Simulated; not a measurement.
This geometry of C₂H₄NO (8 atoms, charge -1, multiplicity 1) is a first-order saddle point.

All numbers below come from an electronic-structure code, RKS PBE0-D4/cc-pVDZ.

```xyz
8
Properties=species:S:1:pos:R:3
C -0.035 0.813 -0.210
C 0.614 -0.531 0.124
N 1.742 -0.827 0.465
O -0.558 -1.550 -0.129
H -0.468 0.816 -1.228
H -0.876 1.056 0.473
H 0.714 1.618 -0.129
H -1.134 -1.395 0.633
```

Q: Which two structures does it join? (They come from a converged band through this point; their orientation in space is the band's.)

A: No bond is made or broken. The dihedral N3–C2–O4–H8 goes from 0 to 180°.

First end point:

```xyz
8
Properties=species:S:1:pos:R:3
C -0.038 0.925 -0.237
C 0.390 -0.477 0.197
N 1.478 -0.935 0.529
O -0.880 -1.262 0.136
H -0.480 0.922 -1.252
H -0.816 1.341 0.432
H 0.839 1.590 -0.227
H -0.493 -2.105 0.423
```

Last end point:

```xyz
8
Properties=species:S:1:pos:R:3
C -0.048 0.756 -0.197
C 0.642 -0.544 0.264
N 1.806 -0.761 0.551
O -0.459 -1.596 0.303
H -0.518 0.660 -1.199
H -0.857 1.080 0.492
H 0.706 1.554 -0.244
H -1.273 -1.150 0.030
```

Q: How far does it lie above each of them?

A: 10.0 kcal/mol above the first and 1.3 kcal/mol above the second. This is the barrier of this one path; another mechanism may lie lower. Limits of this set-up: an anion without diffuse functions, the dipole of an ion depends on the origin.

Run time: 110 s on 1 CPU thread of a shared host.
